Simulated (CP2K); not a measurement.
**COF3 (SMILES [O]C(F)(F)F): USOS-MP2/pcseg-0 (density fitting, lebedev grid 302, minimax 0, ngrids 4, quadrature points 10)**

What is the energy difference between two shapes of COF3 at USOS-MP2/pcseg-0 (density fitting, lebedev grid 302, minimax 0, ngrids 4, quadrature points 10)? 

The calculation is run with CP2K 2026.2.

3 further runs of the same task are left out: 2 that didn't finish, 1 set aside as unsound or not needed.

### 1 Starting point

COF3 has 5 atoms, charge 0, and is taken as a doublet. As SMILES, `[O]C(F)(F)F`. The shape is that of a GFN2-xTB optimisation.

Bond lengths: O1–C2 1.265 Å, C2–F3 1.368 Å, C2–F4 1.350 Å, C2–F5 1.358 Å. Angles: O1–C2–F3 111.7°, O1–C2–F4 114.9°, O1–C2–F5 113.5°, F3–C2–F4 105.3°, F3–C2–F5 105.1°, F4–C2–F5 105.4°.

### 2 The energy at USOS-MP2/pcseg-0 (density fitting, lebedev grid 302, minimax 0, ngrids 4, quadrature points 10)

Input file mol.inp:

```
&GLOBAL
   PROJECT_NAME mol
   RUN_TYPE ENERGY
   PRINT_LEVEL MEDIUM
&END

&FORCE_EVAL
   METHOD QS
   &DFT
      BASIS_SET_FILE_NAME ./pcseg_0.basis
      POTENTIAL_FILE_NAME POTENTIAL
      AUTO_BASIS RI_AUX MEDIUM
      SORT_BASIS EXP
      CHARGE 0
      MULTIPLICITY 2
      UKS T
      # Quickstep
      &QS
         METHOD GAPW
         EPS_DEFAULT 1.0E-10
      &END
      &MGRID
         CUTOFF 250
         REL_CUTOFF 40
         NGRIDS 4
      &END
      &POISSON
         PERIODIC NONE
         POISSON_SOLVER WAVELET
      &END
      # SCF settings
      &SCF
         SCF_GUESS ATOMIC
         EPS_SCF 1.0E-06
         MAX_SCF 40
         &OT ON
            MINIMIZER CG
            PRECONDITIONER FULL_SINGLE_INVERSE
            LINESEARCH 3PNT
         &END
         &OUTER_SCF
            EPS_SCF 1.0E-06
            MAX_SCF 10
         &END
      &END
      &XC
         &XC_FUNCTIONAL NONE
         &END
         &HF
            FRACTION 1
            &SCREENING
               EPS_SCHWARZ 1.0E-09
               SCREEN_ON_INITIAL_P F
            &END
            &INTERACTION_POTENTIAL
               POTENTIAL_TYPE COULOMB
            &END
            &MEMORY
               MAX_MEMORY 1050
            &END
         &END
         # correlation from orbitals
         &WF_CORRELATION
            &RI_SOS_MP2
               QUADRATURE_POINTS 10
            &END
            SCALE_S 1.3
            MEMORY 900
            &INTEGRALS
               ERI_METHOD OS
            &END
            &LOW_SCALING
            &END
         &END
      &END
      &PRINT
         &MOMENTS
            PERIODIC F
            REFERENCE COM
            MAX_MOMENT 1
         &END
         &MO_CUBES
            NLUMO 1
            NHOMO -1
            WRITE_CUBE F
         &END
         &HIRSHFELD OFF
         &END
      &END
   &END
   # structure
   &SUBSYS
      # box in angstrom
      &CELL
         ABC [angstrom] 9 9 9
         PERIODIC NONE
      &END
      &COORD
         O      3.496590     4.429690     5.482635
         C      4.295100     4.315900     4.507625
         F      5.503410     3.806700     4.898615
         F      3.870470     3.502570     3.517365
         F      4.586380     5.497430     3.904135
      &END
      &KIND O
         BASIS_SET pcseg-0
         POTENTIAL ALL
         LEBEDEV_GRID 302
         RADIAL_GRID 75
      &END
      &KIND C
         BASIS_SET pcseg-0
         POTENTIAL ALL
         LEBEDEV_GRID 302
         RADIAL_GRID 75
      &END
      &KIND F
         BASIS_SET pcseg-0
         POTENTIAL ALL
         LEBEDEV_GRID 302
         RADIAL_GRID 75
      &END
   &END
&END
```

Launch:

```console
$ OMP_NUM_THREADS=1 cp2k.psmp -i mol.inp -o mol.out
```

Standard output:

```text
CP2K| version string:                                       CP2K version 2026.2
[...]
 GLOBAL| Method name                                                        CP2K
[...]
 GLOBAL| Run type                                                         ENERGY
[...]
 DFT| Spin unrestricted (spin-polarized) Kohn-Sham calculation               UKS
 DFT| Multiplicity                                                             2
[...]
 DFT| Charge                                                                   0
[...]
 QS| Method:                                                                GAPW
[...]
 QS| Density cutoff [a.u.]:                                                125.0
[...]
 QS| Relative density cutoff [a.u.]:                                        20.0
[...]
                             - Atoms:                                          5
[...]
                             - Spherical basis functions:                     45
[...]
 Number of electrons:                                                         21
[...]
     1 OT CG       0.64E-01    1.3     0.36488474      -400.1461244608 -4.00E+02
[...]
    12 OT CG       0.44E-01    0.4     0.00000097      -409.7559871363 -1.22E-10
  *** SCF run converged in    12 steps ***
[...]
  Overlap energy of the core charge distribution:               0.00000048481850
  Self energy of the core charge distribution:               -415.71303590131430
  Core Hamiltonian energy:                                    -27.52039227455647
  Hartree energy:                                              64.02525767920419
  Exchange-correlation energy:                                  0.00000000000000
  Hartree-Fock Exchange energy:                               -43.41807657842456
[...]
                     Mulliken Population Analysis
 #  Atom  Element  Kind  Atomic population (alpha,beta) Net charge  Spin moment
       1     O        1         4.653266     3.655883    -0.309149     0.997383
       2     C        2         2.175316     2.265489     1.559195    -0.090172
       3     F        3         4.736754     4.673111    -0.409865     0.063643
       4     F        3         4.713390     4.707643    -0.421033     0.005746
       5     F        3         4.721274     4.697874    -0.419149     0.023400
 # Total charge and spin       21.000000    20.000000    -0.000000     1.000000
[...]
  Dipole moment [Debye]
    X= -0.6530473E+00 Y=  0.7091198E-01 Z=  0.7198351E+00  Total=      0.9745059
[...]
 HOMO - LUMO gap [eV] :   15.716715
[...]
 ENERGY| Total FORCE_EVAL ( QS ) energy [hartree]           -410.276231851831540
[...]
```

Wall time 5.7 min (1 thread of Arm Neoverse V1, shared host); peak memory 0.4 GiB.

### 3 The distorted shape

Input file run.inp:

```
&GLOBAL
 PROJECT_NAME run
 RUN_TYPE ENERGY
 PRINT_LEVEL MEDIUM
&END GLOBAL

&FORCE_EVAL
 METHOD Quickstep
 &DFT
  BASIS_SET_FILE_NAME ./pcseg_0.basis
  POTENTIAL_FILE_NAME POTENTIAL
  AUTO_BASIS RI_AUX MEDIUM
  SORT_BASIS EXP
  MULTIPLICITY 2
  UKS T
  &QS
   METHOD GAPW
   EPS_DEFAULT 1.0E-10
  &END QS
  &MGRID
   CUTOFF 250
   REL_CUTOFF 40
   NGRIDS 4
  &END MGRID
  &POISSON
   PERIODIC NONE
   POISSON_SOLVER WAVELET
  &END POISSON
  &SCF
   SCF_GUESS ATOMIC
   EPS_SCF 1.0E-06
   MAX_SCF 40
   &OT
    MINIMIZER DIIS
    PRECONDITIONER FULL_ALL
   &END OT
   &OUTER_SCF
    EPS_SCF 1.0E-06
    MAX_SCF 5
   &END OUTER_SCF
  &END SCF
  &XC
   &XC_FUNCTIONAL NONE
   &END XC_FUNCTIONAL
   &HF
    FRACTION 1
    &SCREENING
     EPS_SCHWARZ 1.0E-09
    &END SCREENING
    &MEMORY
     MAX_MEMORY 1050
    &END MEMORY
   &END HF
   &WF_CORRELATION
    &RI_SOS_MP2
     QUADRATURE_POINTS 10
    &END RI_SOS_MP2
    SCALE_S 1.3
    MEMORY 900
    &INTEGRALS
     ERI_METHOD OS
    &END INTEGRALS
    &LOW_SCALING
    &END LOW_SCALING
   &END WF_CORRELATION
  &END XC
  &PRINT
   &MOMENTS
    PERIODIC F
    REFERENCE COM
    MAX_MOMENT 1
   &END MOMENTS
   &MO_CUBES
    NLUMO 1
    NHOMO -1
    WRITE_CUBE F
   &END MO_CUBES
   &HIRSHFELD OFF
   &END HIRSHFELD
  &END PRINT
 &END DFT
 &SUBSYS
  &CELL
   ABC 9 9 9
   PERIODIC NONE
  &END CELL
  &COORD
   O      3.543441     4.501466     5.454665
   C      4.259663     4.362254     4.501765
   F      5.456559     3.801502     4.934236
   F      3.916465     3.494224     3.545335
   F      4.592008     5.505776     4.122665
  &END COORD
  &KIND O
   BASIS_SET pcseg-0
   POTENTIAL ALL
   LEBEDEV_GRID 302
   RADIAL_GRID 75
  &END KIND
  &KIND C
   BASIS_SET pcseg-0
   POTENTIAL ALL
   LEBEDEV_GRID 302
   RADIAL_GRID 75
  &END KIND
  &KIND F
   BASIS_SET pcseg-0
   POTENTIAL ALL
   LEBEDEV_GRID 302
   RADIAL_GRID 75
  &END KIND
 &END SUBSYS
&END FORCE_EVAL
```

Launch:

```console
$ OMP_NUM_THREADS=1 cp2k.psmp run.inp > run.out
```

Standard output:

```text
CP2K| version string:                                       CP2K version 2026.2
[...]
 GLOBAL| Method name                                                        CP2K
[...]
 GLOBAL| Run type                                                         ENERGY
[...]
 DFT| Spin unrestricted (spin-polarized) Kohn-Sham calculation               UKS
 DFT| Multiplicity                                                             2
[...]
 DFT| Charge                                                                   0
[...]
 QS| Method:                                                                GAPW
[...]
 QS| Density cutoff [a.u.]:                                                125.0
[...]
 QS| Relative density cutoff [a.u.]:                                        20.0
[...]
                             - Atoms:                                          5
[...]
                             - Spherical basis functions:                     45
[...]
 Number of electrons:                                                         21
[...]
     1 OT DIIS     0.15E+00    1.3     0.13880214      -400.6878005335 -4.01E+02
[...]
    18 OT SD       0.15E+00    0.4     0.00000081      -409.7109371751 -1.70E-08
  *** SCF run converged in    18 steps ***
[...]
  Overlap energy of the core charge distribution:               0.00000267026073
  Self energy of the core charge distribution:               -415.71303590131430
  Core Hamiltonian energy:                                    -27.00871420749543
  Hartree energy:                                              63.64522971686191
  Exchange-correlation energy:                                  0.00000000000000
  Hartree-Fock Exchange energy:                               -43.53797898562490
[...]
                     Mulliken Population Analysis
 #  Atom  Element  Kind  Atomic population (alpha,beta) Net charge  Spin moment
       1     O        1         4.629832     3.638431    -0.268263     0.991401
       2     C        2         2.201253     2.284900     1.513847    -0.083647
       3     F        3         4.743075     4.714873    -0.457948     0.028201
       4     F        3         4.708941     4.701038    -0.409978     0.007903
       5     F        3         4.716899     4.660758    -0.377658     0.056141
 # Total charge and spin       21.000000    20.000000     0.000000     1.000000
[...]
  Dipole moment [Debye]
    X= -0.1203804E+01 Y=  0.6078648E+00 Z= -0.2608325E-02  Total=      1.3485737
[...]
 HOMO - LUMO gap [eV] :   15.637479
[...]
 ENERGY| Total FORCE_EVAL ( QS ) energy [hartree]           -410.223681218478021
[...]
```

It took 29 s on 1 thread of Arm Neoverse V1, shared host; peak memory 0.4 GiB.

### 4 Results

Level: USOS-MP2/pcseg-0 (density fitting, lebedev grid 302, minimax 0, ngrids 4, quadrature points 10).

| quantity | value |
| --- | --- |
| first shape: total energy | -410.27623 Eh |
| first shape: dipole moment (of the density that the program reports) | 0.97 D |
| first shape: HOMO energy (Hartree–Fock orbitals) (highest over α and β) | -16.77 eV |
| first shape: LUMO energy (Hartree–Fock orbitals) (lowest over α and β) | -1.05 eV |
| first shape: correlation energy | -520.2 mEh |
| first shape: ⟨S²⟩ of the reference determinant | 0.754 |
| distorted shape: total energy | -410.22368 Eh |
| distorted shape: dipole moment (of the density that the program reports) | 1.35 D |
| distorted shape: HOMO energy (Hartree–Fock orbitals) (highest over α and β) | -16.47 eV |
| distorted shape: LUMO energy (Hartree–Fock orbitals) (lowest over α and β) | -0.83 eV |
| distorted shape: correlation energy | -512.7 mEh |
| distorted shape: ⟨S²⟩ of the reference determinant | 0.754 |
| energy change with the atoms displaced | 1.430 eV |

In words: With the atoms displaced the energy rises by 1.43 eV (138 kJ/mol). The first shape isn't relaxed at this level, so the change isn't measured from a minimum.
